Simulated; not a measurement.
Reading a saddle point

A first-order saddle point of CH7BO, singlet, PBE0-D4/def2-TZVP, with one imaginary mode of 1332i cm⁻¹:

```
10
angstrom
B -0.7387 0.7982 -0.5359
O 0.5836 -0.0261 -0.5304
C 0.6178 -1.0975 0.3940
H -0.9602 1.2764 -1.6074
H -1.6199 0.3088 0.1107
H 0.4739 1.0923 0.0513
H -0.2469 1.7945 0.2214
H 1.6178 -1.5328 0.3743
H 0.3912 -0.7601 1.4120
H -0.1187 -1.8536 0.1099
```

Basis: def2-TZVPP and def2-QZVPP; cores frozen in the correlated methods. Extrapolation: Hartree–Fock as exp(−7.88 √X), correlation as X^−2.97.

(1) Which contacts change along the imaginary mode, and what lies on either side? (Judge from chemistry; the calculation decides.)

(2) Which side is lower, and how far does the saddle lie above each? (Judge from chemistry; the value comes from the calculation.)

The T1 diagnostic stays at or below 0.015.

## Answers

(1) Computed: The step is CH₅BO ([BH2][O][CH3]) + H₂ → CH₄O ([CH3][OH]) + BH₃ (still joined by a long B–O bond), with the molecules in contact on both sides. Shortening one way: B1–H7, O2–H6; lengthening the same way: B1–O2, H6–H7.
| pair | one side (Å) | saddle (Å) | other side (Å) |
| --- | --- | --- | --- |
| B1–H7 | 4.39 | 1.34 | 1.21 |
| O2–H6 | 2.62 | 1.27 | 0.96 |
| B1–O2 | 1.34 | 1.56 | 1.64 |
| H6–H7 | 0.75 | 1.02 | 2.52 |

(2) The calculation gives: The side with B1–O2, H6–H7 short is lower by 0.593 eV; the saddle lies 1.734 eV above it and 1.141 eV above the other (CCSD(T) at an estimated basis limit (MP2 extrapolated from triple and quadruple zeta, plus CCSD(T) − MP2 in triple zeta); electronic energies).

Labels in which every atom is bracketed show which atoms are joined, not bond orders.

For scale, one of the runs: CCSD(T)/def2-TZVPP, 191 basis functions, launched by `dft run in.yaml --threads 2 --pin off --events-out ev --progress --plain --max-ram 4352MiB`. Time: 19 s of wall clock on 2 CPU threads of an AMD EPYC 9R45; the host was shared. Peak host memory: 2.2 GiB.
